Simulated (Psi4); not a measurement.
**S2F2 (Thio-thionyl fluoride) at DSD-PBEP86/def2-SVPD (density fitting for correlation)**

What is the vertical ionisation energy of S2F2 (Thio-thionyl fluoride) at DSD-PBEP86/def2-SVPD (density fitting for correlation)? Input form: a Python script.

Program for the calculation: Psi4 1.11.

## 1. Starting point

The species is S2F2 (4 atoms), meant as a singlet with charge 0. SMILES: `FS(F)=S`. Geometry: relaxed at PBE0-D4/def2-TZVP.

Bond lengths: F1–S2 1.606 Å, S2–F3 1.606 Å, S2–S4 1.859 Å. Angles: F1–S2–F3 92.0°, F1–S2–S4 107.9°, F3–S2–S4 107.9°.

## 2. A single-point energy at DSD-PBEP86/def2-SVPD (density fitting for correlation)

Contents of f2s2.xyz:

```xyz
4
F2S2
F      0.734930     0.336790     1.199050
S     -0.480890    -0.090070     0.240730
F      0.313460    -1.382440    -0.286190
S     -0.567510     1.135710    -1.153590
```

Contents of run.py:

```python
import psi4

psi4.set_memory(1600000000)
psi4.set_num_threads(1)
psi4.core.set_output_file('run.log', False)

with open('f2s2.xyz') as f:
    atoms = ''.join(f.readlines()[2:])
m = psi4.geometry('0 1\n' + atoms + 'symmetry c1\nno_reorient\nno_com')

psi4.set_options({
    'basis': 'def2-SVPD',
    'puream': True,
    'e_convergence': 1e-09,
    'd_convergence': 1e-08,
    'scf_type': 'pk',
    'dft_radial_points': 99,
    'dft_spherical_points': 590,
    'num_frozen_docc': 12,
})

energy_value, wavefunction = psi4.energy("dsd-pbep86", return_wfn=True)
print(f'dsd-pbep86 energy: {energy_value:.10f} Eh')
for k, v in sorted(psi4.core.scalar_variables().items()):
    print(f'{k:45s} {v:18.10f}')
```

Command:

```console
$ python run.py
```

run.log:

```text
[...]
  Running in c1 symmetry.
[...]
  Nuclear repulsion =  240.671041710624763
[...]
  Multiplicity = 1
[...]
  Nalpha       = 25
  Nbeta        = 25
[...]
    Number of basis functions: 100
[...]
   @RKS iter   1:  -994.22285467683491    1.10619e-01   4.73021e-03 DIIS/ADIIS
[...]
   @RKS iter  11:  -994.32106192498316   -2.31921e-11   9.06165e-09 DIIS
[...]
    Orbital Energies [Eh]
    ---------------------
    Doubly Occupied:
       1A    -91.114235     2A    -90.878059     3A    -25.802598
       4A    -25.802588     5A     -8.850364     6A     -8.642646
       7A     -6.631343     8A     -6.630750     9A     -6.624861
      10A     -6.424718    11A     -6.419222    12A     -6.417836
      13A     -1.546949    14A     -1.489815    15A     -1.061257
      16A     -0.846895    17A     -0.736333    18A     -0.706790
      19A     -0.679276    20A     -0.640221    21A     -0.609270
      22A     -0.602770    23A     -0.479388    24A     -0.394875
      25A     -0.369489
[...]
  @RKS Final Energy:  -994.32106192498316
   => Energetics <=
    Nuclear Repulsion Energy =            240.6710417106247633
    One-Electron Energy =               -1854.6167507298041528
    Two-Electron Energy =                 640.1248961972476081
    DFT Exchange-Correlation Energy =     -20.5002491030513028
    Empirical Dispersion Energy =           0.0000000000000000
    VV10 Nonlocal Energy =                  0.0000000000000000
    Total Energy =                       -994.3210619249831552
[...]
 Multipole Moments:
 ------------------------------------------------------------------------------------
     Multipole            Electronic (a.u.)      Nuclear  (a.u.)        Total (a.u.)
 ------------------------------------------------------------------------------------
 L = 1.  Multiply by 2.5417464519 to convert [e a0] to [Debye]
 Dipole X            :         13.4324576          -13.8684922           -0.4360346
 Dipole Y            :        -13.8699259           13.8316425           -0.0382834
 Dipole Z            :         12.2434859          -12.0753877            0.1680982
 Magnitude           :                                                    0.4688804
[...]
```

Standard output:

```text
dsd-pbep86 energy: -994.6842714409 Eh
CURRENT ENERGY                                   -994.6842714409
CURRENT REFERENCE ENERGY                         -994.3210619250
DD SOLVATION ENERGY                                 0.0000000000
DFT FUNCTIONAL TOTAL ENERGY                      -994.3210619250
DFT TOTAL ENERGY                                 -994.6842714409
DFT VV10 ENERGY                                     0.0000000000
DFT XC ENERGY                                     -20.5002491031
DOUBLE-HYBRID CORRECTION ENERGY                    -0.3632095159
DSD-PBEP86 DOUBLE-HYBRID CORRECTION ENERGY         -0.3632095159
DSD-PBEP86 TOTAL ENERGY                          -994.6842714409
GRID ELECTRONS ALPHA                               24.9999981016
GRID ELECTRONS BETA                                24.9999981016
GRID ELECTRONS TOTAL                               49.9999962032
NUCLEAR REPULSION ENERGY                          240.6710417106
ONE-ELECTRON ENERGY                             -1854.6167507298
PCM POLARIZATION ENERGY                             0.0000000000
PE ENERGY                                           0.0000000000
SCF ITERATION ENERGY                             -994.3210619250
SCF ITERATIONS                                     11.0000000000
SCF TOTAL ENERGY                                 -994.3210619250
TWO-ELECTRON ENERGY                               640.1248961972
XC GRID RADIAL POINTS                              99.0000000000
XC GRID SPHERICAL POINTS                          590.0000000000
XC GRID TOTAL POINTS                           226780.0000000000
```

Wall time 14 s (1 thread of Intel Xeon at 2.70GHz, shared host); peak memory 0.68 GiB.

## 3. The doublet cation at the same level

Contents of f2s2.py:

```python
import psi4

psi4.set_memory('1600 MB')
psi4.set_num_threads(1)
psi4.core.set_output_file('output.dat', False)

geom = psi4.geometry("""
1 2
F      0.734930     0.336790     1.199050
S     -0.480890    -0.090070     0.240730
F      0.313460    -1.382440    -0.286190
S     -0.567510     1.135710    -1.153590
units angstrom
symmetry c1
no_reorient
no_com
""")

psi4.set_options({
    'reference': 'uks',
    'puream': True,
    'e_convergence': 1e-09,
    'd_convergence': 1e-08,
    'scf_type': 'pk',
    'dft_radial_points': 99,
    'dft_spherical_points': 590,
    'num_frozen_docc': 12,
    'maxiter': 100,
})

energy_value = psi4.energy("dsd-pbep86/def2-SVPD", molecule=geom)
print('E =', round(energy_value, 9))
for k, v in sorted(psi4.core.scalar_variables().items()):
    print(f'{k:45s} {v:18.10f}')
```

Command:

```console
$ python f2s2.py
```

output.dat:

```text
[...]
  Running in c1 symmetry.
[...]
  Nuclear repulsion =  240.671041710624763
[...]
  Multiplicity = 2
[...]
  Nalpha       = 25
  Nbeta        = 24
[...]
    Number of basis functions: 100
[...]
   @UKS iter   1:  -993.78204006103795    5.51433e-01   5.33616e-03 DIIS/ADIIS
[...]
   @UKS iter  17:  -993.94776386236731   -1.17097e-11   8.68544e-09 DIIS
[...]
   @S^2 Observed:                7.653952295E-01
[...]
    Orbital Energies [Eh]
    ---------------------
    Alpha Occupied:
       1A    -91.380619     2A    -91.214727     3A    -26.050489
       4A    -26.050481     5A     -9.118000     6A     -8.977254
       7A     -6.897961     8A     -6.897717     9A     -6.893288
      10A     -6.767239    11A     -6.754596    12A     -6.748784
      13A     -1.788907    14A     -1.729025    15A     -1.357894
      16A     -1.121567    17A     -0.973064    18A     -0.950471
      19A     -0.932242    20A     -0.875847    21A     -0.866691
      22A     -0.842579    23A     -0.758772    24A     -0.700615
      25A     -0.688253
    Alpha Virtual:
[...]
  @UKS Final Energy:  -993.94776386236731
   => Energetics <=
    Nuclear Repulsion Energy =            240.6710417106247633
    One-Electron Energy =               -1841.0248111932905886
    Two-Electron Energy =                 626.8048616398405102
    DFT Exchange-Correlation Energy =     -20.3988560195418458
    Empirical Dispersion Energy =           0.0000000000000000
    VV10 Nonlocal Energy =                  0.0000000000000000
    Total Energy =                       -993.9477638623673101
[...]
 Multipole Moments:
 ------------------------------------------------------------------------------------
     Multipole            Electronic (a.u.)      Nuclear  (a.u.)        Total (a.u.)
 ------------------------------------------------------------------------------------
 L = 1.  Multiply by 2.5417464519 to convert [e a0] to [Debye]
 Dipole X            :         12.7251450          -13.8684922           -1.1433472
 Dipole Y            :        -12.8415356           13.8316425            0.9901069
 Dipole Z            :         11.2537857          -12.0753877           -0.8216021
 Magnitude           :                                                    1.7212160
[...]
```

The script printed:

```text
E = -994.291934209
CURRENT ENERGY                                   -994.2919342088
CURRENT REFERENCE ENERGY                         -993.9477638624
DD SOLVATION ENERGY                                 0.0000000000
DFT FUNCTIONAL TOTAL ENERGY                      -993.9477638624
DFT TOTAL ENERGY                                 -994.2919342088
DFT VV10 ENERGY                                     0.0000000000
DFT XC ENERGY                                     -20.3988560195
DOUBLE-HYBRID CORRECTION ENERGY                    -0.3441703465
DSD-PBEP86 DOUBLE-HYBRID CORRECTION ENERGY         -0.3441703465
DSD-PBEP86 TOTAL ENERGY                          -994.2919342088
GRID ELECTRONS ALPHA                               24.9999980498
GRID ELECTRONS BETA                                23.9999980528
GRID ELECTRONS TOTAL                               48.9999961026
NUCLEAR REPULSION ENERGY                          240.6710417106
ONE-ELECTRON ENERGY                             -1841.0248111933
PCM POLARIZATION ENERGY                             0.0000000000
PE ENERGY                                           0.0000000000
SCF ITERATION ENERGY                             -993.9477638624
SCF ITERATIONS                                     17.0000000000
SCF TOTAL ENERGY                                 -993.9477638624
TWO-ELECTRON ENERGY                               626.8048616398
XC GRID RADIAL POINTS                              99.0000000000
XC GRID SPHERICAL POINTS                          590.0000000000
XC GRID TOTAL POINTS                           226780.0000000000
```

Run time: 25 s. Hardware: 1 thread of Intel Xeon at 2.70GHz, shared host; peak memory 0.69 GiB.

## 4. Results

Level: DSD-PBEP86/def2-SVPD (density fitting for correlation), 12 core orbitals frozen.

| quantity | value |
| --- | --- |
| singlet S2F2: total energy | -994.68427 Eh |
| singlet S2F2: HOMO energy (SCF part's orbitals) | -10.05 eV |
| singlet S2F2: LUMO energy (SCF part's orbitals) | -0.26 eV |
| singlet S2F2: HOMO–LUMO gap (SCF part's orbitals) | 9.80 eV |
| doublet cation: total energy | -994.29193 Eh |
| doublet cation: HOMO energy (SCF part's orbitals) (highest over α and β) | -18.17 eV |
| doublet cation: LUMO energy (SCF part's orbitals) (lowest over α and β) | -10.32 eV |
| doublet cation: ⟨S²⟩ | 0.765 |
| vertical ionisation energy (to the doublet cation) | 10.676 eV |

What this shows: Removing an electron at fixed nuclei costs 10.68 eV (246 kcal/mol). −ε(HOMO) before ionisation, 10.05 eV, is 0.62 eV below this ionisation energy.
